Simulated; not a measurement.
The input, for the program:

```yaml
crystal:
  periodic: [false, false, false]
  atoms:
    - {symbol: B, position_ang: [0.000000, 0.000000, 0.668909]}
    - {symbol: O, position_ang: [0.000000, 0.000000, -0.612266]}
    - {symbol: H, position_ang: [0.000000, 1.050271, 1.272063]}
    - {symbol: H, position_ang: [0.000000, -1.050271, 1.272063]}
basis:
  gaussian: {orbitals: STO-3G}
total_charge: 1
correlation: {method: fci, electrons: valence}
scf: {lower_state_search: full}
output: {forces: true}
```

```sh
$ dft run in.yaml --threads 1 --pin off --events-out ev --progress --plain --max-ram 2393MiB
```

Log:

```
186 factors; integrals over basis functions are off by at most 3.8e-8 eV
mean field evaluation 1: about -2679.6022 eV, gradient 5.4e1 eV
mean field evaluation 2: about -2679.6112 eV, gradient 5.4e1 eV
mean field evaluation 4: about -2692.2794 eV, gradient 1.3e1 eV
mean field evaluation 8: about -2693.2516 eV, gradient 3.0e-2 eV
mean field evaluation 16: about -2684.7740 eV, gradient 1.0e1 eV
mean field -2693.24580580 eV, -98.9749578157 hartree, gradient 1.6e-6 eV, S^2 0.000000; 1 other end points of the search recorded, 0 dependent functions left out; unrestricted orbitals would lower it
mean field evaluation 32: about -2693.4118 eV, gradient 6.8e-1 eV
2 core orbitals not correlated: weight in the atoms' cores, before any rotation towards them, 1.000 or more for the frozen orbitals, at most 0.000 for the correlated occupied ones
reference -2693.24580580 eV, -98.9749578157 hartree; 5, 5 occupied and 5, 5 virtual orbitals, 186 factors
state -2697.33533870 eV, -99.1252453777 hartree
the calculation of the forces begins
Total energy: -2697.33533870 eV, -99.1252453777 hartree
Atom 0 at     0.000000     0.000000     0.668909 Å, force     0.000000    -0.000000    -1.234526 eV/Å
Atom 1 at     0.000000     0.000000    -0.612266 Å, force     0.000000     0.000000    -0.958418 eV/Å
Atom 2 at     0.000000     1.050271     1.272063 Å, force     0.000000     0.798888     1.096472 eV/Å
Atom 3 at     0.000000    -1.050271     1.272063 Å, force    -0.000000    -0.798888     1.096472 eV/Å
Dipole moment:    -0.000000    -0.000000     0.552420 e Å
```

Natural occupations: 1.9919 1.9795 1.9542 1.9382 1.8392 0.1802 0.0608 0.0245 0.0185 0.0131.

Forces (eV/Å):
```
B    0.000  0.000 -1.235
O    0.000  0.000 -0.958
H    0.000  0.799  1.096
H    0.000 -0.799  1.096
```

Ran on 1 thread of Intel Xeon, shared host: 0.69 s wall, 0.1 GiB peak host memory.
